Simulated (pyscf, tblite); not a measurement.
Routes from AsH₃ + HO–GaH₂

Candidate steps break at most two bonds and form at most two. Each was searched with GFN2-xTB (tblite) first. Optimised with ωB97X-D3(BJ)/def2-SVP in PySCF. Energies: ωB97M-D3(BJ)/def2-TZVP, eV, from the separated reactants, singlet surface; ΔG‡ with ideal gas, 1 atm, RRHO with modes under 100 cm⁻¹ raised to 100, one conformer, R ln 2 for chiral ones without a mode under 150 cm⁻¹.

```json
[
 {"products": "H₂Ga–AsH₂ + H₂O", "type": "four-centre exchange", "ΔE‡": "0.69", "ΔE": "+0.14", "ΔG‡ 298 K": "1.12", "ΔG‡ 900 K": "2.00", "ν‡ (cm⁻¹)": "1200i"},
 {"products": "HO–AsH₂ + GaH₃", "type": "four-centre exchange", "ΔE‡": "1.26", "ΔE": "+1.06", "ΔG‡ 298 K": "1.78", "ΔG‡ 900 K": "2.76", "ν‡ (cm⁻¹)": "545i"},
 {"products": "HO–GaH–AsH₂ + H₂", "type": "four-centre exchange", "ΔE‡": "1.33", "ΔE": "-0.36", "ΔG‡ 298 K": "1.74", "ΔG‡ 900 K": "2.57", "ν‡ (cm⁻¹)": "1350i"}
]
```

Row 1: On the reactant side the descent ends in an adduct with a As–Ga contact, 0.52 eV under the separated species and 0.94 eV under the saddle at ωB97X-D3(BJ)/def2-TZVP. On the product side the descent ends in an adduct with a Ga–O contact, 0.68 eV under the separated species and 1.12 eV under the saddle at ωB97X-D3(BJ)/def2-TZVP. Row 2: On the product side the descent ends in an adduct with a Ga–O contact, 0.79 eV under the separated species and 0.83 eV under the saddle at ωB97X-D3(BJ)/def2-TZVP. Row 3: On the reactant side the descent ends in a complex, 0.18 eV under the separated species and 1.31 eV under the saddle at ωB97X-D3(BJ)/def2-TZVP. 

Candidates for which no direct saddle was found, with how the search ended (this doesn't prove that none exists):
- H₂Ga–O–AsH₂ + H₂: search ended on a saddle between other species

Plain bond fissions and candidates not yet searched are not listed, and one of them may be faster. Each barrier is that of the saddle found; lower ones may exist. Elements up to Kr have no core potential and no relativistic terms here.
